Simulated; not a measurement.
Input file:

```yaml
crystal:
  periodic: [false, false, false]
  atoms:
    - {symbol: Ge, position_ang: [-0.015433, -0.009008, 1.740840]}
    - {symbol: O, position_ang: [-0.016266, -0.025151, -0.050013]}
    - {symbol: P, position_ang: [0.031698, 0.034159, -1.690827]}
basis:
  gaussian: {orbitals: cc-pVDZ}
magnetization: {spin_polarized: false, initial_magnetization: 1}
correlation: {method: sc_nevpt2, electrons: outside_noble_gas, active_space: {window: {electrons: 9, orbitals: 6}}}
accuracy: high
output: {forces: true}
```

```sh
$ dft run in.yaml --threads 1 --pin off --events-out ev --progress --plain --max-ram 2393MiB
```

Q: Roughly how long does this take on 1 thread of Arm Neoverse V1, shared host, and how much host memory?

A: 1.7 min wall and 0.23 GiB.

```
1132 factors; integrals over basis functions are off by at most 4.4e-9 eV
mean field evaluation 1: about -67774.9421 eV, gradient 3.2e1 eV
mean field evaluation 2: about -67774.9539 eV, gradient 3.2e1 eV
mean field evaluation 4: about -67778.3203 eV, gradient 1.1e1 eV
mean field evaluation 8: about -67778.8605 eV, gradient 1.8e0 eV
mean field evaluation 16: about -67779.1186 eV, gradient 6.9e-4 eV
mean field evaluation 32: about -67779.4775 eV, gradient 3.7e-5 eV
mean field evaluation 64: about -67779.1884 eV, gradient 2.1e-7 eV
mean field evaluation 96: about -67779.1900 eV, gradient 2.4e-1 eV
mean field evaluation 128: about -67779.4775 eV, gradient 3.0e-8 eV
mean field evaluation 160: about -67779.4777 eV, gradient 7.8e-2 eV
mean field evaluation 192: about -67779.4778 eV, gradient 6.3e-3 eV
mean field evaluation 224: about -67779.4778 eV, gradient 6.5e-3 eV
mean field evaluation 256: about -67779.4778 eV, gradient 4.6e-3 eV
mean field evaluation 288: about -67779.4802 eV, gradient 2.5e-1 eV
mean field evaluation 320: about -67779.4775 eV, gradient 1.9e-8 eV
mean field evaluation 352: about -67774.9376 eV, gradient 3.2e1 eV
mean field evaluation 384: about -67778.7854 eV, gradient 1.3e0 eV
mean field evaluation 416: about -67779.4744 eV, gradient 6.5e-1 eV
mean field evaluation 448: about -67779.1186 eV, gradient 2.9e-8 eV
mean field -67779.47783990 eV, -2490.8498680360 hartree, gradient 9.4e-8 eV, S^2 0.750000; 21 other end points of the search recorded, 0 dependent functions left out
reference -67779.47783990 eV, -2490.8498680360 hartree; 28, 27 occupied and 31, 32 virtual orbitals, 1132 factors
state -67781.16088723 eV, -2490.9117188848 hartree
state -67781.16088723 eV, -2490.9117188848 hartree; corrected -67789.81126488 eV, -2491.2296144001 hartree
state -67779.87747687 eV, -2490.8645544240 hartree
state -67779.87747687 eV, -2490.8645544240 hartree; corrected -67788.45067092 eV, -2491.1796134941 hartree
state -67781.16088723 eV, -2490.9117188848 hartree; corrected -67789.81126488 eV, -2491.2296144001 hartree
the calculation of the forces begins
Total energy: -67789.81126488 eV, -2491.2296144001 hartree
Atom 0 at    -0.015433    -0.009008     1.740840 Å, force    -0.007775    -0.009725     0.252714 eV/Å
Atom 1 at    -0.016266    -0.025151    -0.050013 Å, force     0.004318     0.007898     0.160260 eV/Å
Atom 2 at     0.031698     0.034159    -1.690827 Å, force     0.003457     0.001827    -0.412973 eV/Å
Dipole moment:     0.003529     0.007733     0.284816 e Å
```

Natural occupations: 1.9994 1.9988 1.9976 1.3518 1.0012 0.6512.

Forces (eV/Å):
```
Ge  -0.008 -0.010  0.253
O    0.004  0.008  0.160
P    0.003  0.002 -0.413
```
